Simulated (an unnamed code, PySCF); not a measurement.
Dimer: CH4O (SMILES CO) (first 6 atoms) with CH5N (SMILES CN); geometry from B3LYP-D3(BJ)/def2-TZVP, rigid monomers moved along the line of their centres of mass till H6···N8 is 2.17 Å.
(charge 0, multiplicity 1):
```
atom    x (Å)    y (Å)    z (Å)
----  -------  -------  -------
C      0.7367   0.2766   0.2620
O      0.5017  -0.9136   0.9811
H     -0.1938   0.7666  -0.0550
H      1.3031   0.0207  -0.6346
H      1.3266   1.0048   0.8358
H      0.0076  -0.6872   1.7961
C      0.4913   0.0726   4.5654
N     -0.7211  -0.2056   3.7872
H      0.9977   0.9381   4.1379
H      1.1696  -0.7761   4.4801
H      0.3100   0.2689   5.6280
H     -1.3625   0.5779   3.8195
H     -1.2141  -1.0089   4.1592
```

Counterpoise-corrected where a basis set is named; no monomer relaxation.

Frozen-core correlation.

Run with the unnamed code with Gaussian orbitals; PySCF for the dispersion terms.

PBE/def2-TZVPPD gives -28.1 kJ/mol for the interaction energy.

**Question.** Where do these levels fall relative to PBE: PBE-D3(BJ)/def2-TZVPPD, r2SCAN/def2-TZVPPD, B3LYP/def2-TZVPPD, wB97M-V/def2-TZVPPD, MP2/aug-cc-pVDZ, CCSD(T)/aug-cc-pVDZ.

**Answer.** PBE-D3(BJ)/def2-TZVPPD -4.1; r2SCAN/def2-TZVPPD -0.6; B3LYP/def2-TZVPPD 3.5; wB97M-V/def2-TZVPPD -1.1; MP2/aug-cc-pVDZ 0.6; CCSD(T)/aug-cc-pVDZ 0.9 kJ/mol. 3 of 6 lie above PBE; the widest gap is to PBE-D3(BJ)/def2-TZVPPD.
